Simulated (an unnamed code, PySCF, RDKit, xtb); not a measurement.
**C4H4ClN: which of the isomers drawn lies lowest?**

Which of a sample of isomers of C4H4ClN is the most stable in the gas at 298.15 K, and what are its properties? The sample is small against all isomers, and the most stable one of this formula need not be in it.

The funnel: GFN2-xTB relaxations, single points with a density functional, relaxations at PBE0-D3(BJ)/def2-SVP, harmonic vibrations, and a last energy at a higher level. All values are calculated.

### 1 Candidates

Isomers were taken from a list of plausible structures; this is a sample, not all of them. That gives 5 candidates.

Candidates are built by distance geometry, with a force field where one applies, in up to four conformers (letters a to d).

### 2 Search with GFN2-xTB

All 6 starts are relaxed the same way. One of them, c017b (taken from a list of plausible isomers, embedded by distance geometry and MMFF94), in full:

File start.xyz:

```xyz
10
c017b
C     -2.074192     0.192877     0.952504
C     -1.279608     1.045396     1.628000
C      0.125343     1.452948     1.431448
C      0.772265     0.880852     0.213686
Cl    -1.992463     1.674168     3.049876
N      1.220077     0.409041    -0.720469
H     -1.667985    -0.268329     0.009400
H     -3.095009    -0.019258     1.189753
H      0.764921     1.165371     2.335816
H      0.132661     2.532980     1.334397
```

On the command line:

```bash
$ xtb start.xyz --gfn 2 --opt
```

The program printed, cut to the lines that bear on the results:

```text
* xtb version 6.7.1
[...]
          :  # basis functions                  34          :
[...]
          :  # electrons                        32          :
[...]
          :  Hamiltonian                  GFN2-xTB          :
[...]
          :  net charge                          0          :
          :  unpaired electrons                  0          :
[...]
   *** convergence criteria satisfied after 13 iterations ***
[...]
   *** GEOMETRY OPTIMIZATION CONVERGED AFTER 8 ITERATIONS ***
[...]
   *** convergence criteria satisfied after 3 iterations ***
[...]
         ::                     SUMMARY                     ::
         :::::::::::::::::::::::::::::::::::::::::::::::::::::
         :: total energy             -18.007625068329 Eh    ::
         :: gradient norm              0.000445281976 Eh/a0 ::
         :: HOMO-LUMO gap              4.836861619101 eV    ::
         ::.................................................::
         :: SCC energy               -18.279174532419 Eh    ::
         :: -> isotropic ES            0.013614630894 Eh    ::
         :: -> anisotropic ES         -0.001441304463 Eh    ::
         :: -> anisotropic XC          0.021796204568 Eh    ::
         :: -> dispersion             -0.006627475174 Eh    ::
         :: repulsion energy           0.271549464090 Eh    ::
         :: add. restraining           0.000000000000 Eh    ::
         :: total charge               0.000000000000 e     ::
         :::::::::::::::::::::::::::::::::::::::::::::::::::::
[...]
        16        2.0000           -0.4173177             -11.3558 (HOMO)
        17                         -0.2395663              -6.5189 (LUMO)
[...]
     #   Z          covCN         q      C6AA      α(0)
     1   6 C        2.884    -0.106    30.664     9.078
     2   6 C        2.856     0.105    25.665     8.303
     3   6 C        3.843    -0.063    21.685     6.624
     4   6 C        1.898     0.120    28.154     8.569
     5  17 Cl       0.975    -0.178   104.739    15.657
     6   7 N        0.911    -0.220    25.813     7.348
     7   1 H        0.926     0.074     2.041     2.234
     8   1 H        0.926     0.072     2.060     2.245
     9   1 H        0.924     0.098     1.806     2.102
    10   1 H        0.924     0.098     1.807     2.102
[...]
     #   Z sym  total        # sym  WBO       # sym  WBO       # sym  WBO
 ---------------------------------------------------------------------------
     1   6 C    3.985 --     2 C    1.913     8 H    0.971     7 H    0.962
     2   6 C    3.917 --     1 C    1.913     3 C    0.991     5 Cl   0.967
     3   6 C    3.995 --     4 C    1.048     2 C    0.991     9 H    0.927
                            10 H    0.927
     4   6 C    3.948 --     6 N    2.857     3 C    1.048
     5  17 Cl   1.109 --     2 C    0.967
     6   7 N    3.013 --     4 C    2.857
     7   1 H    0.995 --     1 C    0.962
     8   1 H    0.995 --     1 C    0.971
     9   1 H    0.990 --     3 C    0.927
    10   1 H    0.990 --     3 C    0.927
 ---------------------------------------------------------------------------
[...]
molecular dipole:
                 x           y           z       tot (Debye)
 q only:        0.001       0.081       0.110
   full:       -0.346       0.359       0.717       2.220
molecular quadrupole (traceless):
[...]
          | TOTAL ENERGY              -18.007625068329 Eh   |
          | GRADIENT NORM               0.000445281976 Eh/α |
          | HOMO-LUMO GAP               4.836861619101 eV   |
           -------------------------------------------------
[...]
```

### 3 The minima found

6 of the 6 relaxations converged. 6 distinct structures remain:

| label | start | SMILES after | spin | energy (kcal/mol) |
| --- | --- | --- | --- | --- |
| c307a | drawn | Clc1ccc[nH]1 | singlet | 0.0 |
| c695a | drawn | C/C(Cl)=C\C#N | singlet | 32.0 |
| c727a | drawn | C/C=C(\Cl)C#N | singlet | 35.8 |
| c017b | drawn | C=C(Cl)CC#N | singlet | 37.9 |
| c017a | drawn | C=C(Cl)CC#N | singlet | 38.4 |
| c774a | drawn | N#C/C=C\CCl | singlet | 41.5 |

### 4 Second filter: single points

A choice of the minima (the low ones first, few conformers of a pattern, up to a cap) and the lowest that fell apart get a single point at r2SCAN-D4/def2-SVP on the tight-binding geometry, and one at HF/STO-3G for comparison. The lowest singlets are also tried as triplets at the same geometry (label ending in t). The first, c307a:

File input.yaml:

```yaml
crystal:
  periodic: [false, false, false]
  atoms:
    - {symbol: C, position_ang: [0.352912, -0.037889, 0.356004]}
    - {symbol: C, position_ang: [1.341444, -0.937754, 0.644177]}
    - {symbol: C, position_ang: [2.031200, -1.169838, -0.564961]}
    - {symbol: C, position_ang: [1.438412, -0.408301, -1.532195]}
    - {symbol: Cl, position_ang: [-0.838700, 0.667748, 1.363341]}
    - {symbol: "N", position_ang: [0.412686, 0.282718, -0.962803]}
    - {symbol: H, position_ang: [1.546534, -1.375455, 1.599378]}
    - {symbol: H, position_ang: [2.867934, -1.826379, -0.693560]}
    - {symbol: H, position_ang: [1.666501, -0.306820, -2.574035]}
    - {symbol: H, position_ang: [-0.203892, 0.927119, -1.428845]}
basis:
  gaussian: {orbitals: def2-SVP}
hamiltonian: {xc: r2scan, dispersion: d4}
scf: {lower_state_search: "off"}
```

On the command line:

```bash
$ dft run input.yaml --threads 2 --pin off --max-ram 4350MiB --events-out events.jsonl --progress --plain --runs-dir runs
```

The program printed, cut to the lines that bear on the results:

```text
Warning: RAYON_NUM_THREADS=2 ignored (pool sized by the plan → 2); use --threads N
Functional definition: r2SCAN
  name "r2SCAN"
[...]
1231 factors; their error is unknown
[...]
mean field -18213.15682551 eV, -669.3211680164 hartree, gradient 7.9e-6 eV, S^2 0.000000; 0 other end points of the search recorded, 0 dependent functions left out
reference -18213.15683396 eV, -669.3211683270 hartree; 26, 26 occupied and 82, 82 virtual orbitals, 1231 factors
Total energy: -18213.22104350 eV, -669.3235279839 hartree
Checks for a lower state left out: stability, starts, cluster_reference, orbital_swaps, neighbouring_geometries, increment
```

Run time: 2.5 s. Hardware: 2 threads of Intel Xeon, shared host.

Relative energies in kcal/mol, each column from its lowest structure that stays in one piece:

```
 label         SMILES     spin  GFN2-xTB  HF/STO-3G  r2SCAN-D4/def2-SVP
 c307a   Clc1ccc[nH]1  singlet       0.0        0.0                 0.0
 c695a  C/C(Cl)=C\C#N  singlet      32.0        8.6                16.8
 c727a  C/C=C(\Cl)C#N  singlet      35.8       10.7                21.9
 c017b    C=C(Cl)CC#N  singlet      37.9       14.0                23.9
c695at  C/C(Cl)=C\C#N  triplet         –          –                94.6
c727at  C/C=C(\Cl)C#N  triplet         –          –                99.9
c307at   Clc1ccc[nH]1  triplet         –          –               100.0
```

### 5 Relaxing the best candidates

3 candidates are relaxed at PBE0-D3(BJ)/def2-SVP (chosen among the lowest in one piece). The first, c307a:

Changes to input.yaml since step 4:

```diff
@@ -14,4 +14,13 @@
 basis:
-  gaussian: {orbitals: def2-SVP}
-hamiltonian: {xc: r2scan, dispersion: d4}
-scf: {lower_state_search: "off"}
+  gaussian:
+    orbitals: def2-SVP
+magnetization:
+  spin_polarized: false
+  initial_magnetization: 0
+hamiltonian:
+  xc: pbe0
+  dispersion: d3bj
+scf:
+  lower_state_search: off
+relax:
+  f_tol: 0.003
```

On the command line:

```bash
$ dft run input.yaml --threads 2 --pin off --max-ram 4350MiB --events-out events.jsonl --progress --plain --runs-dir runs
```

The program printed, cut to the lines that bear on the results:

```text
Warning: RAYON_NUM_THREADS=2 ignored (pool sized by the plan → 2); use --threads N
[...]
Functional definition: PBE0
  name "PBE0"
[...]
1227 factors; integrals over basis functions are off by at most 3.1e-4 eV
[...]
mean field -18206.60727671 eV, -669.0804765374 hartree, gradient 3.1e-6 eV, S^2 0.000000; 0 other end points of the search recorded, 0 dependent functions left out
[...]
reference -18206.60730030 eV, -669.0804774043 hartree; 26, 26 occupied and 82, 82 virtual orbitals, 1227 factors
relax step   1: F+E_penalty+E_count = -18206.82868059 eV  Δ(F+E_penalty+E_count) = +0.000e0 eV  max|allowed force component| = 6.081e-1 eV/Å  Δτ_max = 0.0000 Å  (16 SCF iters, accepted)
[...]
relax step   5: F+E_penalty+E_count = -18206.85825394 eV  Δ(F+E_penalty+E_count) = -1.101e-5 eV  max|allowed force component| = 6.829e-3 eV/Å  Δτ_max = 0.0013 Å  (14 SCF iters, accepted)
[...]
Atom 1 at     1.341608    -0.940232     0.653599 Å, force    -0.000341     0.000376    -0.000328 eV/Å
Atom 2 at     2.036860    -1.174896    -0.565300 Å, force     0.000062    -0.000111     0.000196 eV/Å
Atom 3 at     1.442087    -0.407800    -1.542929 Å, force     0.000048    -0.000005    -0.000433 eV/Å
Atom 4 at    -0.844373     0.672127     1.366151 Å, force    -0.000045     0.000002     0.000180 eV/Å
Atom 5 at     0.412428     0.283299    -0.963419 Å, force     0.000516    -0.000623     0.001016 eV/Å
Atom 6 at     1.536259    -1.375381     1.630261 Å, force     0.000113    -0.000081     0.000057 eV/Å
Atom 7 at     2.886570    -1.839495    -0.707254 Å, force    -0.000085     0.000104    -0.000082 eV/Å
Atom 8 at     1.667973    -0.298557    -2.600717 Å, force     0.000277    -0.000213     0.000076 eV/Å
Atom 9 at    -0.211371     0.929927    -1.425396 Å, force    -0.000526     0.000443    -0.000065 eV/Å
Dipole moment:    -0.050500     0.142603    -0.359391 e Å
Checks for a lower state left out: stability, starts, cluster_reference, orbital_swaps, neighbouring_geometries, increment
```

Wall time 23 s (2 threads of Intel Xeon, shared host).

Energy change by step (eV): 0.0000, -0.0272, -0.0294, -0.0296, -0.0296, -0.0296.

After the run. Bond lengths: C1–C2 1.377 Å, C2–C3 1.423 Å, C3–C4 1.378 Å, C1–Cl5 1.711 Å, C1–N6 1.364 Å, C4–N6 1.369 Å, C2–H7 1.087 Å, C3–H8 1.088 Å, C4–H9 1.087 Å, N6–H10 1.010 Å. Some angles: C1–C2–C3 106.2°, C2–C1–Cl5 130.5°, C2–C1–N6 108.9°, Cl5–C1–N6 120.5°, C2–C3–C4 107.8°, C3–C4–N6 107.8°, C1–N6–C4 109.3°, C1–C2–H7 125.7°, C3–C2–H7 128.1°, C2–C3–H8 126.5°.

### 6 After refinement

| label | spin | r2SCAN-D4/def2-SVP (kcal/mol) | PBE0-D3(BJ)/def2-SVP, relaxed (kcal/mol) | time |
| --- | --- | --- | --- | --- |
| c307a | singlet | 0.0 | 0.0 | 23 s |
| c695a | singlet | 16.8 | 19.6 | 26 s |
| c727a | singlet | 21.9 | 24.4 | 30 s |

c307a: Bond lengths: C1–C2 1.377 Å, C2–C3 1.423 Å, C3–C4 1.378 Å, C1–Cl5 1.711 Å, C1–N6 1.364 Å, C4–N6 1.369 Å, C2–H7 1.087 Å, C3–H8 1.088 Å, C4–H9 1.087 Å, N6–H10 1.010 Å. Some angles: C1–C2–C3 106.2°, C2–C1–Cl5 130.5°, C2–C1–N6 108.9°, Cl5–C1–N6 120.5°, C2–C3–C4 107.8°, C3–C4–N6 107.8°, C1–N6–C4 109.3°, C1–C2–H7 125.7°, C3–C2–H7 128.1°, C2–C3–H8 126.5°.

c695a: Bond lengths: C1–C2 1.486 Å, C2–C3 1.347 Å, C3–C4 1.422 Å, C2–Cl5 1.727 Å, C4–N6 1.161 Å, C1–H7 1.098 Å, C1–H8 1.101 Å, C1–H9 1.101 Å, C3–H10 1.092 Å. Some angles: C1–C2–C3 126.5°, C1–C2–Cl5 115.0°, C3–C2–Cl5 118.5°, C2–C3–C4 121.8°, C3–C4–N6 179.6°, C2–C1–H7 111.0°, C2–C1–H8 110.0°, C2–C1–H9 110.0°, C2–C3–H10 120.5°, C4–C3–H10 117.6°.

c727a: Bond lengths: C1–C2 1.482 Å, C2–C3 1.344 Å, C3–C4 1.429 Å, C3–Cl5 1.735 Å, C4–N6 1.160 Å, C1–H7 1.102 Å, C1–H8 1.102 Å, C1–H9 1.097 Å, C2–H10 1.095 Å. Some angles: C1–C2–C3 126.4°, C2–C3–C4 122.4°, C2–C3–Cl5 123.3°, C4–C3–Cl5 114.3°, C3–C4–N6 179.8°, C1–C2–H10 118.1°, C3–C2–H10 115.5°, C2–C1–H7 110.3°, C2–C1–H8 110.3°, C2–C1–H9 111.9°.

### 7 Vibrations and thermal terms

The lowest few in one piece go on as finalists. Harmonic vibrations at PBE0-D3(BJ)/def2-SVP test each finalist and give the zero-point energy and the thermal terms. The first, c307a:

File input.yaml:

```yaml
crystal:
  periodic: [false, false, false]
  atoms:
    - {symbol: C, position_ang: [0.346990, -0.033843, 0.361505]}
    - {symbol: C, position_ang: [1.341608, -0.940232, 0.653599]}
    - {symbol: C, position_ang: [2.036860, -1.174896, -0.565300]}
    - {symbol: C, position_ang: [1.442087, -0.407800, -1.542929]}
    - {symbol: Cl, position_ang: [-0.844373, 0.672127, 1.366151]}
    - {symbol: "N", position_ang: [0.412428, 0.283299, -0.963419]}
    - {symbol: H, position_ang: [1.536259, -1.375381, 1.630261]}
    - {symbol: H, position_ang: [2.886570, -1.839495, -0.707254]}
    - {symbol: H, position_ang: [1.667973, -0.298557, -2.600717]}
    - {symbol: H, position_ang: [-0.211371, 0.929927, -1.425396]}
basis:
  gaussian:
    orbitals: def2-SVP
hamiltonian:
  xc: {name: PBE0}
  dispersion: d3bj
scf:
  lower_state_search: off
phonons: {}
```

On the command line:

```bash
$ dft run input.yaml --threads 2 --pin off --max-ram 4350MiB --events-out events.jsonl --progress --plain --runs-dir runs
```

The program printed, cut to the lines that bear on the results:

```text
Warning: RAYON_NUM_THREADS=2 ignored (pool sized by the plan → 2); use --threads N
Functional definition: PBE0
  name "PBE0"
[...]
1228 factors; integrals over basis functions are off by at most 3.1e-4 eV
[...]
mean field -18206.63635630 eV, -669.0815451927 hartree, gradient 3.6e-6 eV, S^2 0.000000; 0 other end points of the search recorded, 0 dependent functions left out
[...]
reference -18206.63638009 eV, -669.0815460669 hartree; 26, 26 occupied and 82, 82 virtual orbitals, 1228 factors
[...]
1228 factors; integrals over basis functions are off by at most 3.1e-4 eV
mean field -18206.63626256 eV, -669.0815417478 hartree, gradient 2.6e-6 eV, S^2 0.000000; 0 other end points of the search recorded, 0 dependent functions left out
[...]
reference -18206.63628635 eV, -669.0815426219 hartree; 26, 26 occupied and 82, 82 virtual orbitals, 1228 factors
[...]
Atom 3 at     1.442087    -0.407800    -1.542929 Å, force     0.000076    -0.000030    -0.000450 eV/Å
Atom 4 at    -0.844373     0.672127     1.366151 Å, force    -0.000050     0.000006     0.000179 eV/Å
Atom 5 at     0.412428     0.283299    -0.963419 Å, force     0.000490    -0.000601     0.001033 eV/Å
Atom 6 at     1.536259    -1.375381     1.630261 Å, force     0.000107    -0.000074     0.000046 eV/Å
Atom 7 at     2.886570    -1.839495    -0.707254 Å, force    -0.000092     0.000108    -0.000080 eV/Å
Atom 8 at     1.667973    -0.298557    -2.600717 Å, force     0.000271    -0.000214     0.000094 eV/Å
Atom 9 at    -0.211371     0.929927    -1.425396 Å, force    -0.000522     0.000440    -0.000065 eV/Å
Dipole moment:    -0.050500     0.142604    -0.359390 e Å
Vibrations: 227.82 306.66 497.36 519.76 633.52 644.34 716.04 807.54 885.48 893.33 949.16 1040.31 1096.29 1134.80 1251.13 1271.08 1459.82 1499.55 1513.00 1610.71 3272.11 3292.42 3298.75 3703.94 cm⁻¹, zero-point energy 2.016289 eV
Checks for a lower state left out: stability, starts, cluster_reference, orbital_swaps, neighbouring_geometries, increment
```

Run time: 2.4 min. Hardware: 2 threads of Intel Xeon, shared host.

### 8 Zero-point energy and free-energy terms

At 298.15 K and 1 atm, ideal gas, rigid rotor and harmonic oscillator:

```csv
label,SMILES,spin,point group,lowest mode (cm⁻¹),zero-point (kcal/mol),G − E (kcal/mol)
c307a,Clc1ccc[nH]1,singlet,Cs,228,46.5,28.4
c695a,C/C(Cl)=C\C#N,singlet,Cs,145,44.1,24.8
c727a,C/C=C(\Cl)C#N,singlet,Cs,118,44.0,24.5
```

### 9 Last filter: a higher level

Each finalist gets a single point at CCSD(T)/def2-SVP + MP2/def2-TZVPP - MP2/def2-SVP.

c307a, CCSD(T)/def2-SVP:

File input.yaml:

```yaml
basis:
  gaussian:
    orbitals: def2-SVP
crystal:
  periodic: [false, false, false]
  atoms:
    - {symbol: C, position_ang: [0.346990, -0.033843, 0.361505]}
    - {symbol: C, position_ang: [1.341608, -0.940232, 0.653599]}
    - {symbol: C, position_ang: [2.036860, -1.174896, -0.565300]}
    - {symbol: C, position_ang: [1.442087, -0.407800, -1.542929]}
    - {symbol: Cl, position_ang: [-0.844373, 0.672127, 1.366151]}
    - {symbol: N, position_ang: [0.412428, 0.283299, -0.963419]}
    - {symbol: H, position_ang: [1.536259, -1.375381, 1.630261]}
    - {symbol: H, position_ang: [2.886570, -1.839495, -0.707254]}
    - {symbol: H, position_ang: [1.667973, -0.298557, -2.600717]}
    - {symbol: H, position_ang: [-0.211371, 0.929927, -1.425396]}
correlation:
  method: ccsd_t
  frozen_orbitals: {H: 0, Cl: 5, "N": 1, C: 1}
```

On the command line:

```bash
$ dft run input.yaml --threads 2 --pin off --max-ram 4350MiB --events-out events.jsonl --progress --plain --runs-dir runs
```

The program printed, cut to the lines that bear on the results:

```text
Warning: RAYON_NUM_THREADS=2 ignored (pool sized by the plan → 2); use --threads N
Functional definition: HF
  name "HF"
[...]
1095 factors; integrals over basis functions are off by at most 1.4e-3 eV
[...]
mean field -18161.57152406 eV, -667.4254431540 hartree, gradient 2.1e-6 eV, S^2 0.000000; 0 other end points of the search recorded, 0 dependent functions left out
10 core orbitals not correlated: weight in the atoms' cores, before any rotation towards them, 1.000 or more for the frozen orbitals, at most 0.000 for the correlated occupied ones
reference -18161.57152406 eV, -667.4254431540 hartree; 16, 16 occupied and 82, 82 virtual orbitals, 1095 factors
second order -22.44009319 eV of doubles, -0.00000000 eV of singles
cycle   1  -22.67775736 eV  change   -2.4e-1 eV  update   1.1e-1
[...]
cycle   9  -23.38507651 eV  change    4.6e-6 eV  update   2.6e-5
perturbative correction -0.91226241 eV, -0.0335250251 hartree
Total energy: -18185.86886298 eV, -668.3183538897 hartree
```

Run time: 9 s. Hardware: 2 threads of Intel Xeon, shared host; peak memory 0.53 GiB.

### 10 c307a at MP2/def2-TZVPP

Changes to input.yaml since step 9:

```diff
@@ -2,3 +2,3 @@
   gaussian:
-    orbitals: def2-SVP
+    orbitals: def2-TZVPP
 crystal:
@@ -17,3 +17,3 @@
 correlation:
-  method: ccsd_t
+  method: mp2
   frozen_orbitals: {H: 0, Cl: 5, "N": 1, C: 1}
```

On the command line:

```bash
$ dft run input.yaml --threads 2 --pin off --max-ram 4350MiB --events-out events.jsonl --progress --plain --runs-dir runs
```

The program printed:

```text
Warning: RAYON_NUM_THREADS=2 ignored (pool sized by the plan → 2); use --threads N
Functional definition: HF
  name "HF"
  exchange = exact_x
  correlation = 0
1538 factors; integrals over basis functions are off by at most 9.2e-4 eV
mean field evaluation 1: about -18167.7417 eV, gradient 3.9e1 eV
mean field evaluation 2: about -18168.1336 eV, gradient 3.9e1 eV
mean field evaluation 4: about -18172.1055 eV, gradient 4.5e0 eV
mean field evaluation 8: about -18172.1827 eV, gradient 3.7e-1 eV
mean field -18172.18375845 eV, -667.8154355745 hartree, gradient 8.0e-6 eV, S^2 0.000000; 0 other end points of the search recorded, 0 dependent functions left out
10 core orbitals not correlated: weight in the atoms' cores, before any rotation towards them, 1.000 or more for the frozen orbitals, at most 0.000 for the correlated occupied ones
reference -18172.18375845 eV, -667.8154355745 hartree; 16, 16 occupied and 227, 227 virtual orbitals, 1538 factors
second order -28.01113894 eV of doubles, -0.00000000 eV of singles
Total energy: -18200.19489739 eV, -668.8448259438 hartree
```

It took 8.1 s on 2 threads of Intel Xeon, shared host; peak memory 0.66 GiB.

### 11 c695a at CCSD(T)/def2-SVP

File input.yaml:

```yaml
crystal:
  periodic: [false, false, false]
  atoms:
    - {symbol: C, position_ang: [1.043922, -1.418863, 0.455535]}
    - {symbol: C, position_ang: [1.649003, -0.686918, -0.687284]}
    - {symbol: C, position_ang: [1.217334, 0.475969, -1.212917]}
    - {symbol: C, position_ang: [0.078293, 1.154668, -0.698627]}
    - {symbol: Cl, position_ang: [3.041838, -1.438238, -1.379013]}
    - {symbol: N, position_ang: [-0.850249, 1.715014, -0.285073]}
    - {symbol: H, position_ang: [0.166142, -0.885337, 0.842976]}
    - {symbol: H, position_ang: [1.783432, -1.535677, 1.262743]}
    - {symbol: H, position_ang: [0.744241, -2.430062, 0.139712]}
    - {symbol: H, position_ang: [1.739114, 0.930912, -2.057926]}
basis:
  gaussian:
    orbitals: def2-SVP
correlation:
  method: ccsd_t
  frozen_orbitals: {H: 0, Cl: 5, "N": 1, C: 1}
```

On the command line:

```bash
$ dft run input.yaml --threads 2 --pin off --max-ram 4350MiB --events-out events.jsonl --progress --plain --runs-dir runs
```

The program printed, cut to the lines that bear on the results:

```text
Warning: RAYON_NUM_THREADS=2 ignored (pool sized by the plan → 2); use --threads N
Functional definition: HF
  name "HF"
[...]
1093 factors; integrals over basis functions are off by at most 1.1e-3 eV
[...]
mean field -18161.34816278 eV, -667.4172347781 hartree, gradient 1.9e-6 eV, S^2 0.000000; 0 other end points of the search recorded, 0 dependent functions left out; unrestricted orbitals would lower it
10 core orbitals not correlated: weight in the atoms' cores, before any rotation towards them, 1.000 or more for the frozen orbitals, at most 0.000 for the correlated occupied ones
reference -18161.34816278 eV, -667.4172347781 hartree; 16, 16 occupied and 82, 82 virtual orbitals, 1093 factors
second order -22.26014447 eV of doubles, -0.00000000 eV of singles
cycle   1  -22.52130242 eV  change   -2.6e-1 eV  update   1.2e-1
[...]
cycle  10  -23.35627540 eV  change    2.8e-5 eV  update   1.5e-5
perturbative correction -0.90825809 eV, -0.0333778691 hartree
Total energy: -18185.61269627 eV, -668.3089399368 hartree
```

Run time: 11 s. Hardware: 2 threads of Intel Xeon, shared host; peak memory 0.54 GiB.

For c695a, c727a the log finds that unrestricted Hartree-Fock orbitals lie lower, a sign to watch the closed-shell reference there.

(Continued in part 2 of 2.)
